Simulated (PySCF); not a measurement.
Stepwise substitution at one centre (C Br-H). Isolated molecules, 0 K electronic values unless said otherwise. Strings in code marks are SMILES.

Level of theory: ωB97X-D3(BJ)/def2-TZVP (PySCF 2.14.0). Delta-SCF ions had no search for a lower state. Excitations are Tamm–Dancoff values on a coarser integration grid. The basis has no diffuse functions, so Rydberg states are missing or too high.

```
species                                    S1 oscillator strength  HOMO–LUMO gap (eV)  S1 excitation (TDA) (eV)  dipole moment (D)  vertical ionisation energy (Delta-SCF) (eV)
-----------------------------------------  ----------------------  ------------------  ------------------------  -----------------  -------------------------------------------
0 of 4 Br replaced by H (`BrC(Br)(Br)Br`)                   0.000               10.44                (withheld)               0.00                                        10.66
1 of 4 Br replaced by H (`BrC(Br)Br`)                       0.000          (withheld)                      5.43               0.93                                        10.62
2 of 4 Br replaced by H                                     0.027               11.82                (withheld)               1.54                                        10.70
4 of 4 Br replaced by H (`C`)                                   –               17.12                         –         (withheld)                                        14.28
```

### Question
Some entries are withheld; supply them.

### Answer

- 0 of 4 Br replaced by H (`BrC(Br)(Br)Br`), S1 excitation (TDA) (eV): 5.04
- 1 of 4 Br replaced by H (`BrC(Br)Br`), HOMO–LUMO gap (eV): 10.98
- 2 of 4 Br replaced by H, S1 excitation (TDA) (eV): 6.14
- 4 of 4 Br replaced by H (`C`), dipole moment (D): 0.00
